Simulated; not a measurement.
Ideal-gas functions of AlH3S2 (`[SH][AlH][SH]`) at 800 K and 1 bar, from a frequency run at PBE0-D4/def2-TZVP.

Molar mass 94.14 g/mol, point group C2v (symmetry number 2), electronic degeneracy 1, moments of inertia 32.003, 232.695, 264.698 u Å². Harmonic wavenumbers (cm⁻¹, unscaled): 130, 208, 268, 437, 464, 529, 575, 688, 693, 1960, 2709, 2709.

Use S(trans) = R[1.5 ln M + 2.5 ln T − 1.1517]; rotational temperatures θ = 24.2544 K / I; S(rot) = R[ln(√π/σ · √(T³/θAθBθC)) + 1.5]; for each mode x = 1.438777 ν̃/T, S = R[x/(eˣ − 1) − ln(1 − e⁻ˣ)] and H = RT x/(eˣ − 1); 1 cm⁻¹ = 0.0119627 kJ/mol; R = 8.31446 J/(mol·K).

By hand: the entropy, in J/(mol·K).

Translation 186.1. Rotation: θ = 0.7579, 0.1042, 0.0916 K, giving 115.3. Vibration, mode by mode: 20.42, 16.54, 14.46, 10.53, 10.06, 9.04, 8.40, 7.05, 7.00, 1.14, 0.38, 0.38, in all 105.4. Electronic 0.0. Sum 406.8 J/(mol·K).

By hand: H − E and G − E in kJ/mol, counted from the electronic energy.

Zero-point energy ½ × 11370 × 0.0119627 = 68.0; thermal vibration 40.9; translation, rotation and pV give 4 RT = 26.6. H − E = 135.5 kJ/mol, and G − E = 135.5 − 800 × 406.8/1000 = -189.9 kJ/mol.

Vibration gives 26 % of the entropy, 20.4 J/(mol·K) of it from the mode under 150 cm⁻¹: soft modes count most, and the harmonic formula is weakest for them. The sum counts one conformer and one mirror image; others add a mixing term.

Wall times of runs on this molecule (6 atoms): PBE0-D4/def2-TZVP relaxation, 17 s; PBE0-D4/def2-TZVP vibrational analysis, 81 s. They ran on 2 threads (processor not recorded). The program was a development build.
